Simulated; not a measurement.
in.yaml

```yaml
crystal:
  periodic: [false, false, false]
  atoms:
    - {symbol: Ga, position_ang: [0.000000, 0.098964, 0.771595]}
    - {symbol: P, position_ang: [0.000000, 0.376024, -1.409922]}
    - {symbol: O, position_ang: [0.000000, -1.121443, -0.768476]}
    - {symbol: H, position_ang: [0.000000, -0.599735, 2.150715]}
basis:
  gaussian: {orbitals: cc-pVDZ}
total_charge: 1
magnetization: {spin_polarized: true, initial_magnetization: 2}
hamiltonian: {xc: hf}
accuracy: high
output: {forces: true, orbitals: {seedname: orbitals}}
```

```sh
$ dft run in.yaml --threads 1 --pin off --events-out ev --progress --plain --max-ram 2393MiB
```

Log:

```
1369 factors; integrals over basis functions are off by at most 4.4e-9 eV
mean field evaluation 1: about -63639.5261 eV, gradient 4.7e1 eV
mean field evaluation 2: about -63639.5410 eV, gradient 4.7e1 eV
mean field evaluation 4: about -63649.2838 eV, gradient 3.7e0 eV
mean field evaluation 8: about -63649.5322 eV, gradient 4.2e-1 eV
mean field evaluation 16: about -63649.5510 eV, gradient 3.3e-7 eV
mean field evaluation 32: about -63644.6608 eV, gradient 1.2e1 eV
mean field evaluation 64: about -63643.2239 eV, gradient 5.5e0 eV
mean field evaluation 96: about -63646.3912 eV, gradient 3.5e0 eV
mean field evaluation 128: about -63642.6317 eV, gradient 2.0e1 eV
mean field evaluation 160: about -63643.9996 eV, gradient 1.2e0 eV
mean field -63649.55101349 eV, -2339.0778565304 hartree, gradient 2.1e-8 eV, S^2 2.056838; 3 other end points of the search recorded, 0 dependent functions left out
the calculation of the forces begins
reference -63649.55101349 eV, -2339.0778565304 hartree; 28, 26 occupied and 36, 38 virtual orbitals, 1369 factors
Total energy: -63649.55101349 eV, -2339.0778565304 hartree
Atom 0 at     0.000000     0.098964     0.771595 Å, force    -0.000000    -1.271009     2.821715 eV/Å
Atom 1 at     0.000000     0.376024    -1.409922 Å, force     0.000000    -0.642449    -2.063260 eV/Å
Atom 2 at     0.000000    -1.121443    -0.768476 Å, force     0.000000     1.258297    -0.783785 eV/Å
Atom 3 at     0.000000    -0.599735     2.150715 Å, force     0.000000     0.655161     0.025331 eV/Å
Dipole moment:     0.000000     0.588505     0.243113 e Å
```

Forces (eV/Å):
```
Ga   0.000 -1.271  2.822
P    0.000 -0.642 -2.063
O    0.000  1.258 -0.784
H    0.000  0.655  0.025
```

Ran on 1 thread of Arm Neoverse V1, shared host: 10 s wall, 0.23 GiB peak host memory.
